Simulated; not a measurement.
Results of PBEsol (PAW) for N (P6₃/mmc, No. 194, 4 atoms in the cell; start mp-672233; another form than the element's usual one).

Run with plane-wave cutoff 500 eV, 12×12×6 k mesh (along the axes of the cell as run), Fermi–Dirac smearing 0.05 eV, scalar-relativistic PAW data made under PBE.

Cell (relaxed at this level):

N is taken in the hexagonal space group P6₃/mmc (No. 194), Pearson symbol hP4. Conventional cell: a = b = 4.851 Å, c = 6.709 Å, α = β = 90.00°, γ = 120.00°. N on 4f sees 1 N at 1.100 Å. (Neighbours: up to the widest gap in distance over summed covalent radii, below 1.35, at either atom.)

Question: What does this level give for the band gap?

Answer: 
- band gap: 7.38 eV (on the SCF k mesh)

Note: the relaxation could not lower the start's symmetry, so the cell can be a saddle point above a distorted one.

The computed numbers hold no vibrational or temperature effects.

Cost on a shared machine: around 4 core-minutes (rough).

A start named mp-… is a Materials Project structure, which need not be a measured phase.
